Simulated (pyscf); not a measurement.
Thermochemistry of product channels of `[CH3][Zn][NH2]` on the singlet surface, in kcal/mol, from CCSD(T)/def2-TZVPP + ΔMP2(QZVPP) energies (ideal gas, 1 atm, RRHO with modes under 100 cm⁻¹ raised to 100, one conformer, R ln 2 for chiral ones without a mode under 150 cm⁻¹). Single points on ωB97X-D3(BJ)/def2-SVP structures (PySCF, gas phase). Correlated levels are frozen-core, on RHF or UHF. ΔMP2 is the change of the MP2 total energy from the triple- to the quadruple-zeta basis.

| products | ΔE | ΔH(298 K) | ΔG(600 K) | ΔG(1200 K) |
|---|---|---|---|---|
| `[CH3][NH][ZnH]` | … | +19.2 | +21.0 | +23.7 |
| `[CH4]` + `[NH]=[Zn]` | … | +77.4 | +60.8 | +46.1 |

**Question.** Complete the blanks.

**Answer.** 
- `[CH3][NH][ZnH]`, ΔE: +19.9
- `[CH4]` + `[NH]=[Zn]`, ΔE: +79.4

These are energies of the channels, which say nothing of barriers. One closed-shell reference is unstable to symmetry breaking; treat the single-reference values with care. The CCSD(T) − MP2 part came from the unnamed code, without density fitting, on the same reference. The frozen core leaves the outer d or s,p core shells of the metals and heavy elements correlated in the MP2 and CC values, and def2-TZVPP describes them poorly, which can shift differences by a few kcal/mol. Elements up to Kr have no core potential and no relativistic terms here.
